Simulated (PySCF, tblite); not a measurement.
# C₃H₅F₃, a complex of two parts: NMR shifts, interaction energy, spin-spin couplings and core binding energies, part 3 of 3

tblite 0.8.0 and PySCF 2.14.0. Atoms count from 0, parts from 1.

### Step 7. J couplings: B3LYP/pcJ-1

Job settings and geometry (Å):

```
{"job": {"kind": "j", "xc": "B3LYP", "basis": "pcJ-1"}, "charge": 0, "multiplicity": 1, "parts": [{"atoms": "0-4", "charge": 0, "multiplicity": 1}, {"atoms": "5-10", "charge": 0, "multiplicity": 1}]}
F      0.305928    -0.511469    -1.394390
C     -0.024981     0.047817    -0.229419
F     -1.209321    -0.435207     0.147992
F     -0.148077     1.363095    -0.413684
H      0.740298    -0.163897     0.530006
C      2.827199     0.081064     2.360329
C      3.055254    -1.030845     1.662369
H      2.288848     0.061310     3.310839
H      3.178609     1.055617     2.013332
H      3.601698    -1.012529     0.716348
H      2.711848    -2.006498     2.014217
```

With the program's defaults for keys left out, this is: B3LYP/pcJ-1 indirect spin-spin coupling, non-relativistic, gas phase.

The log of the run:

```text
coarse grid: 9616 points
cycle   1  E = -416.6556225109  dE =  5.412e-01  |g| = 9.047e-01  |ddm| = 2.471e+00
cycle   2  E = -416.5049003706  dE =  1.507e-01  |g| = 1.381e+00  |ddm| = 9.970e-01
cycle   3  E = -416.7895890846  dE = -2.847e-01  |g| = 5.599e-02  |ddm| = 5.869e-01
cycle   4  E = -416.7899813207  dE = -3.922e-04  |g| = 3.588e-02  |ddm| = 5.846e-02
cycle   5  E = -416.7902782821  dE = -2.970e-04  |g| = 3.153e-03  |ddm| = 2.487e-02
cycle   6  E = -416.7902796834  dE = -1.401e-06  |g| = 1.347e-03  |ddm| = 2.272e-03
final grid: 95296 points
cycle   7  E = -416.8431688919  dE = -1.615e-04  |g| = 6.776e-03  |ddm| = 1.237e-02
cycle   8  E = -416.8431612616  dE =  7.630e-06  |g| = 9.340e-03  |ddm| = 8.176e-03
cycle   9  E = -416.8431771285  dE = -1.587e-05  |g| = 1.022e-03  |ddm| = 4.984e-03
cycle  10  E = -416.8431772763  dE = -1.478e-07  |g| = 6.718e-04  |ddm| = 1.083e-03
cycle  11  E = -416.8431773872  dE = -1.108e-07  |g| = 1.446e-04  |ddm| = 4.612e-04
cycle  12  E = -416.8431773914  dE = -4.183e-09  |g| = 1.260e-05  |ddm| = 8.594e-05
cycle  13  E = -416.8431773914  dE = -3.070e-11  |g| = 3.960e-06  |ddm| = 1.067e-05
converged SCF energy = -416.8431773914

Indirect spin-spin couplings (Hz)
  i      j    bonds     total        FC       PSO       DSO        SD
  0 F    1 C    1   -350.925  -325.658   -35.272     1.192     8.813
  0 F    2 F    2     67.406    33.475   -20.329    -0.768    55.029
  0 F    3 F    2     67.551    32.845   -19.721    -0.761    55.187
  0 F    4 H    2     87.353    92.034    -0.765    -1.027    -2.889
  0 F    5 C   99      0.241     0.131     0.147    -0.058     0.021
  0 F    6 C   99      0.259     0.070     0.137     0.048     0.004
  0 F    7 H   99      0.199     0.048     0.668    -0.565     0.048
  0 F    8 H   99      0.180     0.059     0.403    -0.244    -0.037
  1 C    2 F    1   -350.776  -325.504   -35.276     1.189     8.815
  1 C    3 F    1   -350.712  -325.417   -35.299     1.191     8.812
  1 C    4 H    1    246.860   245.701    -1.201     1.766     0.594
  1 C    5 C   99      0.961     0.862    -0.026     0.056     0.069
  1 C    6 C   99      0.928     0.853    -0.028     0.062     0.041
  1 C    7 H   99     -0.177    -0.230    -0.080     0.110     0.024
  2 F    3 F    2     67.006    33.680   -20.907    -0.767    55.001
  2 F    4 H    2     87.613    92.227    -0.695    -1.057    -2.862
  2 F    5 C   99      0.418     0.195     0.158    -0.044     0.108
  2 F    6 C   99      0.376     0.187     0.176    -0.040     0.054
  2 F    9 H   99      0.193     0.034     0.629    -0.489     0.018
  3 F    4 H    2     87.134    91.818    -0.760    -1.029    -2.894
  3 F    5 C   99      0.322     0.112     0.126     0.032     0.052
  3 F    6 C   99      0.242     0.135     0.164    -0.049    -0.008
  3 F    9 H   99      0.209     0.073     0.377    -0.190    -0.051
  3 F   10 H   99      0.239     0.069     0.687    -0.572     0.054
  4 H    5 C   99      0.242    -0.125    -0.319     0.494     0.191
  4 H    7 H   99      0.199     0.082    -0.866     0.984         -
  4 H    8 H   99      0.204     0.084    -0.998     1.118         -
  4 H    9 H   99      0.191     0.053    -1.129     1.268         -
  4 H   10 H   99      0.188     0.054    -0.988     1.122         -
  5 C    6 C    1     77.430    83.521   -10.225     0.084     4.050
  5 C    7 H    1    167.543   166.299     0.381     0.482     0.381
  5 C    8 H    1    167.201   165.957     0.377     0.487     0.380
  5 C    9 H    2     -1.500     0.356    -1.228    -0.626    -0.002
  5 C   10 H    2     -1.642     0.216    -1.228    -0.629    -0.001
  6 C    7 H    2     -1.574     0.282    -1.221    -0.632    -0.003
  6 C    8 H    2     -1.588     0.268    -1.229    -0.626    -0.001
  6 C    9 H    1    167.591   166.341     0.376     0.495     0.380
  6 C   10 H    1    166.985   165.728     0.392     0.489     0.377
  7 H    9 H    3     20.350    20.900     2.772    -3.322         -
  8 H    9 H    3     12.869    13.359     0.366    -0.856         -
  9 H   10 H    2      2.829     2.619     3.720    -3.510         -

== part 1 alone, relaxed ==
coarse grid: 4968 points
cycle   1  E = -338.0930146722  dE =  5.736e-01  |g| = 8.610e-01  |ddm| = 1.741e+00
cycle   2  E = -337.9496641793  dE =  1.434e-01  |g| = 1.344e+00  |ddm| = 8.913e-01
cycle   3  E = -338.2066741159  dE = -2.570e-01  |g| = 2.559e-02  |ddm| = 5.374e-01
cycle   4  E = -338.2067466781  dE = -7.256e-05  |g| = 1.020e-02  |ddm| = 1.528e-02
cycle   5  E = -338.2067591240  dE = -1.245e-05  |g| = 2.362e-03  |ddm| = 5.788e-03
cycle   6  E = -338.2067601959  dE = -1.072e-06  |g| = 2.414e-04  |ddm| = 1.657e-03
final grid: 51392 points
cycle   7  E = -338.2425512324  dE = -1.254e-04  |g| = 5.146e-03  |ddm| = 8.266e-03
cycle   8  E = -338.2425476307  dE =  3.602e-06  |g| = 7.150e-03  |ddm| = 4.577e-03
cycle   9  E = -338.2425546032  dE = -6.973e-06  |g| = 2.139e-04  |ddm| = 2.781e-03
cycle  10  E = -338.2425546092  dE = -6.016e-09  |g| = 4.453e-05  |ddm| = 1.165e-04
cycle  11  E = -338.2425546094  dE = -1.490e-10  |g| = 2.948e-05  |ddm| = 3.063e-05
converged SCF energy = -338.2425546094

Indirect spin-spin couplings (Hz)
  i      j    bonds     total        FC       PSO       DSO        SD
  0 F    1 C    1   -353.123  -326.818   -35.944     1.165     8.475
  0 F    2 F    2     63.558    32.682   -22.572    -0.857    54.306
  0 F    3 F    2     63.144    32.152   -22.473    -0.857    54.322
  0 F    4 H    2     87.411    92.306    -0.733    -1.246    -2.915
  1 C    2 F    1   -352.871  -326.515   -35.980     1.164     8.460
  1 C    3 F    1   -352.923  -326.600   -35.958     1.165     8.471
  1 C    4 H    1    241.408   240.410    -1.179     1.700     0.477
  2 F    3 F    2     63.559    32.854   -22.726    -0.857    54.288
  2 F    4 H    2     87.312    92.212    -0.740    -1.245    -2.915
  3 F    4 H    2     87.327    92.228    -0.740    -1.245    -2.916

== part 2 alone, relaxed ==
coarse grid: 4656 points
cycle   1  E = -78.5580994218  dE = -2.448e-02  |g| = 2.931e-01  |ddm| = 1.737e+00
cycle   2  E = -78.5536073431  dE =  4.492e-03  |g| = 3.238e-01  |ddm| = 4.542e-01
cycle   3  E = -78.5813132310  dE = -2.771e-02  |g| = 4.391e-03  |ddm| = 2.339e-01
cycle   4  E = -78.5813169175  dE = -3.686e-06  |g| = 5.383e-04  |ddm| = 3.305e-03
final grid: 43904 points
cycle   5  E = -78.5986275518  dE = -3.588e-05  |g| = 3.828e-03  |ddm| = 7.924e-03
cycle   6  E = -78.5986267933  dE =  7.585e-07  |g| = 4.183e-03  |ddm| = 5.420e-03
cycle   7  E = -78.5986313343  dE = -4.541e-06  |g| = 7.138e-05  |ddm| = 2.899e-03
cycle   8  E = -78.5986313347  dE = -4.158e-10  |g| = 6.794e-06  |ddm| = 3.048e-05
converged SCF energy = -78.5986313347

Indirect spin-spin couplings (Hz)
  i      j    bonds     total        FC       PSO       DSO        SD
  0 C    1 C    1     79.428    85.375   -10.193     0.068     4.178
  0 C    2 H    1    166.771   165.476     0.488     0.435     0.372
  0 C    3 H    1    166.755   165.460     0.488     0.435     0.372
  0 C    4 H    2     -1.653     0.230    -1.193    -0.680    -0.010
  0 C    5 H    2     -1.648     0.234    -1.193    -0.680    -0.010
  1 C    2 H    2     -1.666     0.216    -1.193    -0.680    -0.010
  1 C    3 H    2     -1.634     0.248    -1.193    -0.680    -0.010
  1 C    4 H    1    166.757   165.462     0.488     0.435     0.372
  1 C    5 H    1    166.771   165.477     0.488     0.435     0.372
  2 H    4 H    3     20.509    20.811     2.885    -3.477     0.290
  3 H    4 H    3     12.656    13.235     0.503    -1.043    -0.040
  4 H    5 H    2      2.817     2.416     3.899    -3.707     0.209
```

Run time: 34 s. Hardware: 1 thread of Intel Xeon Platinum 8488C, shared host; peak memory 0.88 GiB.

Couplings of 1 Hz or more, nine at most for each number of bonds (isotopes 13C, 19F, 1H):

| pair | bonds | J (Hz) | Fermi contact (Hz) | dihedral (°) |
| --- | --- | --- | --- | --- |
| F0–C1 | 1 | -350.9 | -325.7 | – |
| C1–F2 | 1 | -350.8 | -325.5 | – |
| C1–F3 | 1 | -350.7 | -325.4 | – |
| C1–H4 | 1 | 246.9 | 245.7 | – |
| C6–H9 | 1 | 167.6 | 166.3 | – |
| C5–H7 | 1 | 167.5 | 166.3 | – |
| C5–H8 | 1 | 167.2 | 166.0 | – |
| C6–H10 | 1 | 167.0 | 165.7 | – |
| C5–C6 | 1 | 77.4 | 83.5 | – |
| F2–H4 | 2 | 87.6 | 92.2 | – |
| F0–H4 | 2 | 87.4 | 92.0 | – |
| F3–H4 | 2 | 87.1 | 91.8 | – |
| F0–F3 | 2 | 67.6 | 32.8 | – |
| F0–F2 | 2 | 67.4 | 33.5 | – |
| F2–F3 | 2 | 67.0 | 33.7 | – |
| H9–H10 | 2 | 2.8 | 2.6 | – |
| C5–H10 | 2 | -1.6 | 0.2 | – |
| C6–H8 | 2 | -1.6 | 0.3 | – |
| H7–H9 | 3 | 20.4 | 20.9 | -179 |
| H8–H9 | 3 | 12.9 | 13.4 | 0 |

The spin-dipole term was solved for some atoms only; pairs without it lack that part.

What binding changes (parts relaxed alone, same level, their own basis):

| pair | alone (Hz) | in the cluster | change (Hz) |
| --- | --- | --- | --- |
| C1–H4 | 241.4 | 246.9 | +5.5 |
| F0–F3 | 63.1 | 67.6 | +4.4 |
| F0–F2 | 63.6 | 67.4 | +3.8 |
| F2–F3 | 63.6 | 67.0 | +3.4 |
| C1–F3 | -352.9 | -350.7 | +2.2 |
| F0–C1 | -353.1 | -350.9 | +2.2 |

### Step 8. Core holes by ΔSCF: SCAN, X2C

The job, as its differences from that of step 7:

```diff
@@ -1,2 +1,2 @@
-{"job": {"kind": "j", "xc": "B3LYP", "basis": "pcJ-1"}, "charge": 0, "multiplicity": 1, "parts": [{"atoms": "0-4", "charge": 0, "multiplicity": 1}, {"atoms": "5-10", "charge": 0, "multiplicity": 1}]}
+{"job": {"kind": "xps", "holes": 3}, "charge": 0, "multiplicity": 1, "parts": [{"atoms": "0-4", "charge": 0, "multiplicity": 1}, {"atoms": "5-10", "charge": 0, "multiplicity": 1}]}
 F      0.305928    -0.511469    -1.394390
```

Level: delta-SCF UKS SCAN, pcX-2 on the ionised atom, pcseg-1 elsewhere, spin-free X2C.

The log of the run:

```text
ground state, core basis on atom 0 (F), 140 functions
  cycle   1  E = -416.85450243  |g| = 8.60e-01
  cycle   2  E = -416.65636709  |g| = 1.42e+00
  cycle   3  E = -416.97827856  |g| = 8.80e-02
  cycle   4  E = -416.97963477  |g| = 4.25e-02
  cycle   5  E = -416.98001554  |g| = 1.18e-02
  cycle   6  E = -416.98003175  |g| = 4.90e-03
  cycle   7  E = -416.98003599  |g| = 6.16e-04
  cycle   8  E = -416.98003504  |g| = 2.14e-04
  E(ground) = -416.97751722 Eh
hole in F 1s of atom 0
  cycle   1  E = -390.58740598  |g| = 2.58e+00
  cycle   2  E = -388.79394865  |g| = 2.55e+00
  cycle   3  E = -390.94900005  |g| = 1.01e+00
  cycle   4  E = -391.43207606  |g| = 3.01e-01
  cycle   5  E = -391.44693045  |g| = 1.92e-01
  cycle   6  E = -391.45770339  |g| = 5.70e-02
  cycle   7  E = -391.45894266  |g| = 1.33e-02
  cycle   8  E = -391.45902128  |g| = 6.85e-03
  cycle   9  E = -391.45904255  |g| = 2.65e-03
  cycle  10  E = -391.45904634  |g| = 3.53e-04
  E(ion) = -391.46406094 Eh   <S^2> = 0.7569   hole on atom = 1.000   binding energy = 694.257 eV
ground state, core basis on atom 1 (C), 140 functions
  cycle   1  E = -416.94517278  |g| = 1.03e-01
  cycle   2  E = -416.94311974  |g| = 1.43e-01
  cycle   3  E = -416.94622229  |g| = 1.80e-02
  cycle   4  E = -416.94626803  |g| = 6.63e-03
  cycle   5  E = -416.94627426  |g| = 1.13e-03
  cycle   6  E = -416.94627432  |g| = 3.01e-04
  E(ground) = -416.94064972 Eh
hole in C 1s of atom 1
  cycle   1  E = -405.45788747  |g| = 1.49e+00
  cycle   2  E = -398.40725270  |g| = 3.21e+00
  cycle   3  E = -402.78488181  |g| = 1.70e+00
  cycle   4  E = -405.82501996  |g| = 6.54e-01
  cycle   5  E = -405.94006316  |g| = 2.53e-01
  cycle   6  E = -405.96686162  |g| = 1.04e-01
  cycle   7  E = -405.97038657  |g| = 3.81e-02
  cycle   8  E = -405.97080239  |g| = 2.67e-02
  cycle   9  E = -405.97112339  |g| = 5.14e-03
  cycle  10  E = -405.97113674  |g| = 1.18e-03
  cycle  11  E = -405.97113686  |g| = 8.39e-04
  cycle  12  E = -405.97113605  |g| = 4.61e-04
  E(ion) = -405.96925296 Eh   <S^2> = 0.7715   hole on atom = 1.000   binding energy = 298.547 eV
ground state, core basis on atom 6 (C), 140 functions
  cycle   1  E = -416.93611557  |g| = 5.91e-02
  cycle   2  E = -416.93589867  |g| = 3.62e-02
  cycle   3  E = -416.93578043  |g| = 4.11e-02
  cycle   4  E = -416.93623501  |g| = 3.53e-03
  cycle   5  E = -416.93623646  |g| = 1.19e-03
  cycle   6  E = -416.93623842  |g| = 2.54e-04
  E(ground) = -416.93127971 Eh
hole in C 1s of atom 6
  cycle   1  E = -405.67430959  |g| = 1.50e+00
  cycle   2  E = -404.99313549  |g| = 1.79e+00
  cycle   3  E = -406.16733394  |g| = 4.02e-01
  cycle   4  E = -406.21642580  |g| = 2.08e-01
  cycle   5  E = -406.23644216  |g| = 5.26e-02
  cycle   6  E = -406.23781377  |g| = 1.45e-02
  cycle   7  E = -406.23795737  |g| = 1.03e-02
  cycle   8  E = -406.23804110  |g| = 5.72e-03
  cycle   9  E = -406.23808777  |g| = 3.03e-03
  cycle  10  E = -406.23811652  |g| = 1.31e-03
  cycle  11  E = -406.23811944  |g| = 8.78e-04
  cycle  12  E = -406.23812049  |g| = 3.92e-04
  E(ion) = -406.23299829 Eh   <S^2> = 0.8054   hole on atom = 1.000   binding energy = 291.115 eV

== part 1 alone, relaxed ==
ground state, core basis on atom 0 (F), 92 functions
  cycle   1  E = -338.32987988  |g| = 8.04e-01
  cycle   2  E = -338.14475260  |g| = 1.38e+00
  cycle   3  E = -338.42762646  |g| = 4.30e-02
  cycle   4  E = -338.42770987  |g| = 3.91e-02
  cycle   5  E = -338.42792162  |g| = 6.22e-03
  cycle   6  E = -338.42792733  |g| = 6.25e-04
  cycle   7  E = -338.42792837  |g| = 1.24e-04
  E(ground) = -338.42030877 Eh
hole in F 1s of atom 0
  cycle   1  E = -312.02901598  |g| = 2.58e+00
  cycle   2  E = -311.84204242  |g| = 2.22e+00
  cycle   3  E = -312.78812367  |g| = 5.93e-01
  cycle   4  E = -312.84070431  |g| = 4.22e-01
  cycle   5  E = -312.89673182  |g| = 3.23e-02
  cycle   6  E = -312.89704688  |g| = 9.52e-03
  cycle   7  E = -312.89707856  |g| = 2.10e-03
  cycle   8  E = -312.89707995  |g| = 4.89e-04
  E(ion) = -312.89664489 Eh   <S^2> = 0.7569   hole on atom = 1.000   binding energy = 694.534 eV
ground state, core basis on atom 1 (C), 92 functions
  cycle   1  E = -338.39327311  |g| = 1.02e-01
  cycle   2  E = -338.39124298  |g| = 1.42e-01
  cycle   3  E = -338.39430729  |g| = 1.79e-02
  cycle   4  E = -338.39435178  |g| = 6.66e-03
  cycle   5  E = -338.39435839  |g| = 1.04e-03
  cycle   6  E = -338.39435992  |g| = 2.13e-04
  E(ground) = -338.38395950 Eh
hole in C 1s of atom 1
  cycle   1  E = -326.89584984  |g| = 1.49e+00
  cycle   2  E = -325.77748514  |g| = 2.28e+00
  cycle   3  E = -327.30714151  |g| = 5.57e-01
  cycle   4  E = -327.39136236  |g| = 1.83e-01
  cycle   5  E = -327.40136816  |g| = 2.39e-02
  cycle   6  E = -327.40156354  |g| = 4.43e-03
  cycle   7  E = -327.40157696  |g| = 2.64e-03
  cycle   8  E = -327.40157793  |g| = 2.66e-03
  cycle   9  E = -327.40158118  |g| = 5.90e-04
  cycle  10  E = -327.40158189  |g| = 6.20e-05
  E(ion) = -327.39457299 Eh   <S^2> = 0.7709   hole on atom = 1.000   binding energy = 299.036 eV

== part 2 alone, relaxed ==
ground state, core basis on atom 1 (C), 79 functions
  cycle   1  E = -78.54073380  |g| = 3.47e-01
  cycle   2  E = -78.52577657  |g| = 4.18e-01
  cycle   3  E = -78.57401360  |g| = 8.49e-03
  cycle   4  E = -78.57402451  |g| = 3.81e-03
  cycle   5  E = -78.57402246  |g| = 4.23e-03
  cycle   6  E = -78.57402749  |g| = 6.53e-04
  cycle   7  E = -78.57402793  |g| = 2.35e-05
  E(ground) = -78.57594321 Eh
hole in C 1s of atom 1
  cycle   1  E = -67.32878288  |g| = 1.50e+00
  cycle   2  E = -66.74395760  |g| = 1.75e+00
  cycle   3  E = -67.79100459  |g| = 4.63e-01
  cycle   4  E = -67.85492474  |g| = 2.48e-01
  cycle   5  E = -67.88890992  |g| = 3.47e-02
  cycle   6  E = -67.88950208  |g| = 7.67e-03
  cycle   7  E = -67.88959290  |g| = 3.78e-03
  cycle   8  E = -67.88963208  |g| = 2.29e-03
  cycle   9  E = -67.88964919  |g| = 8.35e-04
  cycle  10  E = -67.88965149  |g| = 3.90e-04
  E(ion) = -67.89090845 Eh   <S^2> = 0.7994   hole on atom = 1.000   binding energy = 290.755 eV
```

Run time: 18 s. Hardware: 1 thread of Intel Xeon Platinum 8488C, shared host; peak memory 0.49 GiB.

The holes in one table. −ε is the ground-state orbital energy:

| hole | stands for | environment | ΔSCF (eV) | −ε (eV) | ⟨S²⟩ |
| --- | --- | --- | --- | --- | --- |
| F1s on F0 | F0 | fluorine bonded to C | 694.26 | 667.8 | 0.757 |
| C1s on C1 | C1 | carbon bonded to 3 F, H | 298.55 | 280.2 | 0.771 |
| C1s on C6 | C6 | carbon bonded to C, 2 H | 291.12 | 274.1 | 0.805 |

Against the parts alone, each relaxed by itself:

| hole | alone (eV) | in the cluster | change (eV) |
| --- | --- | --- | --- |
| F1s on F0 | 694.53 | 694.26 | -0.28 |
| C1s on C1 | 299.04 | 298.55 | -0.49 |
| C1s on C6 | 290.75 | 291.12 | +0.36 |

### Step 9. Comparing the runs

Energies in kcal/mol, with wall time:

| run | counterpoise | BSSE | electrostatic | Pauli | orbital | dispersion | time |
| --- | --- | --- | --- | --- | --- | --- | --- |
| wB97M-D3(BJ)/def2-SVPD | -1.90 | 0.71 | -2.19 | 1.78 | -1.27 | -0.92 | 30 s |
| PBE0-D3(BJ)/def2-SVPD | -2.08 | 0.68 | -2.18 | 1.59 | -1.39 | -0.77 | 16 s |

### Step 10. Outcome

What follows sums up all 3 parts.

| quantity | value |
| --- | --- |
| binding energy (GFN2-xTB) | -1.86 kcal/mol |
| rotational constants (main isotopes) | 4.67, 1.29, 1.25 GHz |
| shieldings of C, H (PBE0/pcSseg-2) | C5 46.8, C6 47.2, C1 57.4, H4 24.3, H8 25.3, H7 25.3, H9 25.3, H10 25.4 ppm and more |
| largest proton shift on binding | H4, +0.62 ppm |
| interaction energy, counterpoise (wB97M-D3(BJ)/def2-SVPD) | -1.90 kcal/mol |
| superposition error | 0.71 kcal/mol |
| binding energy (with deformation) | -1.91 kcal/mol |
| largest coupling of the table (B3LYP/pcJ-1) | ¹J(F,C) F0–C1, -350.9 Hz |
| C1s binding energies, SCAN/pcX-2 (standing for 2 of 3 atoms) | C1 298.55, C6 291.12 eV |
| F1s binding energies, SCAN/pcX-2 (standing for 1 of 3 atoms) | F0 694.26 eV |
| range of the interaction energy over the runs of this table | -2.08 to -1.90 kcal/mol |

In words: In the structure that the search hands on, at its xTB geometry, the leading contact, judged by the atoms' radii, is H4···C6 (inside the van der Waals sum, 2.51 Å). A later relaxation moves these distances. No frequency check was run at this level, so the end point may be a saddle. On binding (GIAO PBE0/pcSseg-2 NMR shielding, non-relativistic, gas phase), H4 moves most among the protons, 0.62 ppm downfield. Of the attraction, electrostatic 50 %, orbital 29 %, dispersion 21 %; Pauli repulsion takes back 1.78 kcal/mol. The terms sum to the uncorrected energy, so the orbital term holds the superposition error. The superposition error is 37 % of the corrected value, which is itself small. A part with a negative deformation was relaxed at another level. Density functionals describe couplings to fluorine poorly, F–F couplings above all, so those rows are rough. The C1s levels kept as sound span 7.43 eV, from C6 (carbon bonded to C, 2 H) up to C1 (carbon bonded to 3 F, H). Only 2 of the 3 C atoms are covered by sound results. The interaction energy runs from -2.08 (PBE0-D3(BJ)/def2-SVPD) to -1.90 kcal/mol (wB97M-D3(BJ)/def2-SVPD).
